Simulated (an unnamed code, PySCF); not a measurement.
Molecule: CF₂, net charge 0, singlet state. 
Coordinates optimised at B3LYP-D3(BJ)/def2-TZVP (unnamed code):
```xyz
3

F     -1.0201    -0.2528     0.0305
C     -0.0313     0.5961     0.0011
F      1.0410    -0.1446    -0.0312
```

Dipole moments at this geometry, in debye (magnitudes).

```
level                program  dipole (D)
-------------------  -------  ----------
BLYP/def2-TZVPD      unnamed        0.68
revPBE/def2-TZVPD    unnamed        0.73
r2SCAN/def2-TZVPD    unnamed        0.69
r2SCAN0/def2-TZVPD   unnamed        0.58
PW6B95/def2-TZVPD      PySCF        0.55
CCSD(T)/aug-cc-pVDZ  unnamed        0.49
```
